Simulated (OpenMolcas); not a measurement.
# A workflow on triplet [NH4]+

Aim: a series of 8 runs (ROHF/def2-TZVPP, CASSCF(8,8)/def2-TZVPP, CASPT2(8,8)/def2-TZVPP, CASPT2[IPEA 0](8,8)/def2-TZVPP, SC-NEVPT2(8,8)/def2-TZVPP, PC-NEVPT2(8,8)/def2-TZVPP, MC-PDFT[tPBE](8,8)/def2-TZVPP, MC-PDFT[ftPBE](8,8)/def2-TZVPP) of triplet [NH4]+. 

The results are computed with OpenMolcas 26.06.

## Step 1: The molecule

The species is [NH4]+ (5 atoms), meant as a triplet with charge +1. SMILES of the parent species: `[NH4+]`. The coordinates come from a PBE0-D4/def2-TZVP relaxation. That shape belongs to the parent species and isn't relaxed for this state.

Bond lengths: N1–H2 1.024 Å, N1–H3 1.024 Å, N1–H4 1.024 Å, N1–H5 1.024 Å. Angles: H2–N1–H3 109.5°, H2–N1–H4 109.5°, H2–N1–H5 109.5°, H3–N1–H4 109.5°, H3–N1–H5 109.5°, H4–N1–H5 109.5°.

## Step 2: The energy at ROHF/def2-TZVPP (run 1)

The input, step1.inp:

```
* H4N Hartree-Fock

&GATEWAY
  BASLIB
  $CurrDir
  COORD
  5
  angstrom
  N        0.000010       0.000010       0.000000
  H        0.453330      -0.447860       0.801010
  H       -0.972430       0.216180       0.235210
  H        0.023940      -0.633460      -0.803650
  H        0.495160       0.865130      -0.232580
  BASIS
  def2-TZVPP
  GROUP
  NoSym

&SEWARD

&SCF
  UHF
  CHARGE
  1
  SPIN
  3
  PRORBITALS
  0

&RASSCF
  FILEORB
  $Project.UnaOrb
  SPIN
  3
  NACTEL
  2 0 0
  INACTIVE
  4
  RAS2
  2
  OUTORBITALS
  Canonical
  ORBLISTING
  Few
```

The basis set def2-TZVPP is read from a file made from the Basis Set Exchange's data (not shown).

On the command line:

```
$ export MOLCAS_MEM=1860
$ pymolcas step1.inp > step1.log
```

Log (excerpt; [...] marks lines left out):

```text
--- Start Module: gateway ---
[...]
--- Stop Module: gateway /rc=_RC_ALL_IS_WELL_ ---
[...]
      Basis functions           87
[...]
--- Start Module: scf ---
[...]
       Convergence after  35 Iterations
[...]
::    Total SCF energy                                -56.0541350359
[...]
      Total spin, S                                     1.0022464806
[...]
--- Stop Module: scf /rc=_RC_ALL_IS_WELL_ ---
[...]
--- Start Module: rasscf ---
[...]
      Number of active orbitals                  2
[...]
      Spin quantum number                      1.0
[...]
      Active orbitals                            2
[...]
      Number of CSFs                             1
[...]
      Number of root(s) required                 1
[...]
      Convergence after 13 iterations
[...]
      printout of CI-coefficients larger than  0.05 for root  1
      energy=     -56.050019
      conf/sym  11     Coeff  Weight
             1  uu   1.00000 1.00000
      Natural orbitals and occupation numbers for root  1
      sym 1:   1.000000   1.000000
      ************************************************************************************************************************
      *                                                    Final results                                                     *
[...]
::    RASSCF root number  1 Total energy:    -56.05001859
[...]
      Total electronic charge=   10.000000
      Total            charge=    1.000000
[...]
      Dipole Moment (debye):
      Origin of the operator (angstrom)=    0.0000    0.0000   -0.0000
                   X= -6.8825E-02               Y=  1.8225E+00               Z=  2.3124E+00           Total=  2.9451E+00
      Center of Charge (angstrom)
[...]
--- Stop Module: rasscf /rc=_RC_ALL_IS_WELL_ ---
[...]
```

It took 23 s on 1 thread of Intel Xeon Platinum 8259CL at 2.50GHz (Skylake/Cascade Lake), shared host; peak memory 0.48 GiB.

## Step 3: The energy at CASSCF(8,8)/def2-TZVPP (run 2)

The input, step2.input:

```
&GATEWAY
BasLib=$CurrDir
Coord
5
angstrom
N        0.000010       0.000010       0.000000
H        0.453330      -0.447860       0.801010
H       -0.972430       0.216180       0.235210
H        0.023940      -0.633460      -0.803650
H        0.495160       0.865130      -0.232580
Basis=def2-TZVPP
Group=NoSym
&SEWARD
&RASSCF
FileOrb=$CurrDir/step1.RasOrb
Spin=3
Nactel=8 0 0
Inactive=1
Ras2=8
OrbListing=Few
OrbAppear=Compact
```

The basis set def2-TZVPP is read from a file made from the Basis Set Exchange's data (not shown).

On the command line:

```
$ export MOLCAS_MEM=1860
$ pymolcas step2.input > step2.log
```

Log (excerpt; [...] marks lines left out):

```text
--- Start Module: gateway ---
[...]
--- Stop Module: gateway /rc=_RC_ALL_IS_WELL_ ---
--- Start Module: seward ---
[...]
      Basis functions           87
--- Stop Module: seward /rc=_RC_ALL_IS_WELL_ ---
[...]
--- Start Module: rasscf ---
[...]
      Number of active orbitals                  8
[...]
      Spin quantum number                      1.0
[...]
      Active orbitals                            8
[...]
      Number of CSFs                          2352
[...]
      Number of root(s) required                 1
[...]
      Convergence after 21 iterations
[...]
      printout of CI-coefficients larger than  0.05 for root  1
      energy=     -56.120028
      conf/sym  11111111     Coeff  Weight
             1  222uu000  -0.98540 0.97101
           266  220uu002   0.06336 0.00401
           324  202uu020   0.06335 0.00401
      Natural orbitals and occupation numbers for root  1
      sym 1:   1.987489   1.978996   1.978996   0.999107   1.001313   0.014218   0.019940   0.019941
      ************************************************************************************************************************
      *                                                    Final results                                                     *
[...]
::    RASSCF root number  1 Total energy:    -56.12002844
[...]
      Total electronic charge=   10.000000
      Total            charge=    1.000000
[...]
      Dipole Moment (debye):
      Origin of the operator (angstrom)=    0.0000    0.0000   -0.0000
                   X= -7.0676E-02               Y=  1.8705E+00               Z=  2.3732E+00           Total=  3.0226E+00
      Center of Charge (angstrom)
[...]
--- Stop Module: rasscf /rc=_RC_ALL_IS_WELL_ ---
[...]
```

It took 14 s on 1 thread of Intel Xeon Platinum 8259CL at 2.50GHz (Skylake/Cascade Lake), shared host; peak memory 0.48 GiB.

Runs 3 to 7 aren't shown in full; the table further down has their settings and results.

## Step 4: A single-point energy at MC-PDFT[ftPBE](8,8)/def2-TZVPP (run 8)

The input, step8.input:

```
&GATEWAY
 BasLib=$CurrDir
 Coord
 5
 angstrom
 N        0.000010       0.000010       0.000000
 H        0.453330      -0.447860       0.801010
 H       -0.972430       0.216180       0.235210
 H        0.023940      -0.633460      -0.803650
 H        0.495160       0.865130      -0.232580
 Basis=def2-TZVPP
 Group=NoSym

&SEWARD

&RASSCF
 FileOrb=$CurrDir/step2.RasOrb
 Spin=3
 Nactel=8 0 0
 Inactive=1
 Ras2=8
 OrbListing=Few
 OrbAppear=Compact

&MCPDFT
 KSDFT=FT:PBE
```

The basis set def2-TZVPP is read from a file made from the Basis Set Exchange's data (not shown).

On the command line:

```
$ export MOLCAS_MEM=1860
$ pymolcas step8.input > step8.log
```

Log (excerpt; [...] marks lines left out):

```text
--- Start Module: gateway ---
[...]
--- Stop Module: gateway /rc=_RC_ALL_IS_WELL_ ---
[...]
      Basis functions           87
[...]
--- Start Module: rasscf ---
[...]
      Number of active orbitals                  8
[...]
      Spin quantum number                      1.0
[...]
      Active orbitals                            8
[...]
      Number of CSFs                          2352
[...]
      Number of root(s) required                 1
[...]
      Convergence after  7 iterations
[...]
      printout of CI-coefficients larger than  0.05 for root  1
      energy=     -56.120028
      conf/sym  11111111     Coeff  Weight
             1  222uu000   0.98540 0.97102
           266  220uu002  -0.06438 0.00415
           324  202uu020  -0.06438 0.00414
      Natural orbitals and occupation numbers for root  1
      sym 1:   1.987490   1.978998   1.978998   0.999106   1.001314   0.014216   0.019938   0.019939
      ************************************************************************************************************************
      *                                                    Final results                                                     *
[...]
::    RASSCF root number  1 Total energy:    -56.12002844
[...]
      Total electronic charge=   10.000000
      Total            charge=    1.000000
[...]
      Dipole Moment (debye):
      Origin of the operator (angstrom)=    0.0000    0.0000   -0.0000
                   X= -7.0662E-02               Y=  1.8703E+00               Z=  2.3729E+00           Total=  3.0222E+00
      Center of Charge (angstrom)
[...]
--- Stop Module: rasscf /rc=_RC_ALL_IS_WELL_ ---
[...]
--- Start Module: mcpdft ---
[...]
 ###    WARNING: Deprecation warning: KSDF should be replaced                ###
 ###    with FUNC keyword                                                    ###
 ###############################################################################
[...]
::    MCPDFT root number  1 Total energy:    -56.32072692
--- Stop Module: mcpdft /rc=_RC_ALL_IS_WELL_ ---
[...]
```

Run time: 10 s. Hardware: 1 thread of Intel Xeon Platinum 8259CL at 2.50GHz (Skylake/Cascade Lake), shared host; peak memory 0.48 GiB.

## Step 5: Overview of the runs

```tsv
run	level	active rule	inactive	energy (Eh)	wall time
1	ROHF/def2-TZVPP	–	–	-56.050019	23 s
2	CASSCF(8,8)/def2-TZVPP	full valence	1	-56.120028	14 s
3	CASPT2(8,8)/def2-TZVPP	full valence	1	-56.257811	11 s
4	CASPT2[IPEA 0](8,8)/def2-TZVPP	full valence	1	-56.261486	11 s
5	SC-NEVPT2(8,8)/def2-TZVPP	full valence	1	-56.244573	11 s
6	PC-NEVPT2(8,8)/def2-TZVPP	full valence	1	-56.247960	11 s
7	MC-PDFT[tPBE](8,8)/def2-TZVPP	full valence	1	-56.297903	10 s
8	MC-PDFT[ftPBE](8,8)/def2-TZVPP	full valence	1	-56.320727	10 s
```

## Step 6: Outcome

| quantity | value |
| --- | --- |
| run 8, MC-PDFT[ftPBE](8,8)/def2-TZVPP: total energy | -56.32073 Eh |

**Reading.** Below the ROHF energy at the same shape and in the same basis (def2-TZVPP): CASSCF(8,8) -70.0 mEh; CASPT2(8,8) -207.8 mEh; CASPT2[IPEA 0](8,8) -211.5 mEh; SC-NEVPT2(8,8) -194.6 mEh; PC-NEVPT2(8,8) -197.9 mEh. All runs together took 1.7 min, the longest 23 s.
